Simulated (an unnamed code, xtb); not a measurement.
Ligand exchange: HCl + CHF3S → H2S + CClF3

Species: HCl (hydrogen chloride), singlet; CHF3S (trifluoromethanethiol) `FC(F)(F)S`, singlet; H2S (hydrogen sulfide) `S`, singlet; CClF3 `FC(F)(F)Cl`, singlet. The partners trade Cl for SH: H–Cl and C–SH bonds give way to H–SH and C–Cl.

Shapes, held fixed at every level: PBE0-D4/def2-TZVP. Programs: unnamed code, xtb 6.7.1. The zero-point and thermal change to 298 K, harmonic and unscaled (PBE0-D4/def2-TZVP), is -0.6 kJ/mol.

| level | kind | ΔH(298 K) (kJ/mol) | less CCSD(T)/CBS estimate | core time (sum over the molecules) |
| --- | --- | --- | --- | --- |
| GFN2-xTB | semi-empirical | -5.2 | -17.2 | – |
| SPW92/def2-TZVPP | LDA | +8.0 | -4.0 | 3.3 s |
| BHLYP-D4/def2-TZVPP | global hybrid | +10.5 | -1.5 | 2.6 min |
| wB97M-V/def2-TZVPP | range-separated hybrid | +9.7 | -2.3 | 24 s |
| B2PLYP/def2-TZVPP | double hybrid | +9.6 | -2.4 | 32 s |
| MP2/def2-SVP | perturbation theory | +3.8 | -8.2 | – |
| CCSD/def2-SVP | coupled cluster or CI | +4.7 | -7.3 | – |
| CCSD(T)/CBS estimate | coupled cluster or CI | +12.0 | 0.0 | 2.3 min |

The highest level, CCSD(T)/CBS estimate, gives ΔH(298 K) = +12.0 kJ/mol; the levels span -5.2 to +12.0. They disagree on the sign: 7 of 8 are positive. The column of differences is taken from that level and isn't an error. No measured value is set beside it here. The CBS estimate extrapolates MP2 from def2-TZVPP and def2-QZVPP and adds CCSD(T) − MP2 in the triple-zeta set, cores frozen. Core time is wall time times threads, on shared x86 and Arm servers, and rough.

Time and hardware: 1 to 2 threads of various Arm Neoverse and Intel Xeon processors (where recorded). For example: PBE0-D4/def2-TZVP vibrational analysis in the unnamed code (4 runs, 2 to 6 atoms), 1.5 to 49 s each on 2 threads. Some hosts were shared with other jobs. The unnamed code was a development build.
